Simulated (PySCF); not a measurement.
Work out the structure from these simulated measurements.

Formula: C4H6O2.

| Quantity | Value |
| --- | --- |
| UV, strongest line | among the 10 lowest singlet transitions: S2 at 6.47 eV (192 nm, f = 0.328) [TDDFT CAM-B3LYP/def2-SVPD] |
| Polarisability | 57.5 au [CAM-B3LYP/def2-SVPD] |
| UV, first state | lowest singlet excitation: 5.14 eV (241 nm, f = 0.000) [TDDFT CAM-B3LYP/def2-SVPD] |
| NMR, other nuclei | isotropic shieldings of nuclei other than C and H, by class: -72 (1 O), 142 (1 O) ppm [GIAO PBE0/pcSseg-1] |
| Rotational structure | rotational constants A, B, C: 10.398, 2.339, 1.933 GHz [PBE0-D3(BJ)/def2-SVP] |
| Dipole | 1.63 D [CAM-B3LYP/def2-SVPD] |
| XPS | C1s 290.9, C1s 291.1, C1s 292.6, C1s 294.4, O1s 537.5, O1s 539.4 eV [ΔSCF SCAN, pcX-2 on the ionised atom, pcseg-1 elsewhere, spin-free X2C] |
| Triplet | lowest triplet excitation (Tamm–Dancoff): 3.85 eV [TDA CAM-B3LYP/def2-SVPD] |
| 13C NMR | chemical shifts (computed TMS as zero) by class: 170.2 (1 C), 141.6 (1 C), 135.7 (1 C), 51.9 (1 C) ppm [GIAO PBE0/pcSseg-1] |

The electronic properties come from PySCF, for the isolated species, density fitting. Levels stand in brackets. The structure is a single PBE0-D3(BJ)/def2-SVP conformer in the gas phase; no vibrational or solvent corrections. NMR classes are plain means over equivalent atoms (diastereotopic ones count apart unless rotation or inversion swaps them), as if these changed places fast.

Question: Give a SMILES that accounts for the data.

Answer: Numbering: `[CH2:1]=[CH:2][C:3](=[O:4])[O:5][CH3:6]`. Its formula, C4H6O2, gives 2 degrees of unsaturation: 0 rings and 2 π bonds in the structure found. 4 carbons fall into 4 classes; from least to most shielded: ester carbonyl carbon [C3] (170.2 ppm), terminal =CH2 carbon [C1] (141.6 ppm), alkene CH carbon [C2] (135.7 ppm), methoxy carbon [C6] (51.9 ppm). The other shieldings belong to: -72 ppm, ester carbonyl oxygen [O4]; 142 ppm, ester single-bonded oxygen [O5]. The core levels belong to: C1s 290.9 eV, terminal =CH2 carbon [C1]; C1s 291.1 eV, alkene CH carbon [C2]; C1s 292.6 eV, methoxy carbon [C6]; C1s 294.4 eV, ester carbonyl carbon [C3]; O1s 537.5 eV, ester carbonyl oxygen [O4]; O1s 539.4 eV, ester single-bonded oxygen [O5]. S1 is mainly HOMO−1→LUMO (weight 0.88); the largest Löwdin shares of the orbital it empties are 0.64 on the ester carbonyl oxygen, 0.10 on the ester single-bonded oxygen, 0.10 on the alkene CH carbon and 0.09 on the ester carbonyl carbon, of the orbital it fills 0.30 on the terminal =CH2 carbon, 0.21 on the alkene CH carbon, 0.17 on the ester carbonyl carbon and 0.12 on the ester carbonyl oxygen. By its constants the optimised geometry is an asymmetric top. Structure: `C=CC(=O)OC`. Computed isomers that give other values at the same levels: `C=C(C)C(=O)O` (core binding energies: C1s 290.6, C1s 291.0, C1s 291.2, C1s 294.7, O1s 537.6, O1s 540.0 eV); `C[C@H]1CC(=O)O1` (lowest singlet excitation: 5.98 eV (207 nm, f = 0.000)); `C/C=C/C(=O)O` (13C chemical shifts (computed TMS as zero) by class: 167.3 (1 C), 155.4 (1 C), 129.1 (1 C), 21.5 (1 C) ppm). The assignments are read from this structure; whether some other isomer fits the data as well wasn't checked.

The values belong to the conformer `[CH2:1]=[CH:2][C:3](=[O:4])[O:5][CH3:6]`: C1–C2–C3–O4 -1°, C2–C3–O5–C6 180°.

Cost: 7 timed runs behind this (inputs of 12 atoms) took 9.5 s to 2.4 min of wall time each (median 36 s), on one thread of Arm Neoverse V1 or Arm Neoverse V2 (where recorded). Among them: PBE0/pcSseg-1 NMR shielding (2 runs), 9.5 to 11 s each; PBE0-D3(BJ)/def2-SVP geometry optimisation, 36 s; TDDFT CAM-B3LYP/def2-SVPD (2 runs), 80 s to 2.4 min each. This isn't a like-for-like benchmark. Some hosts were shared with other jobs, which can slow a run.
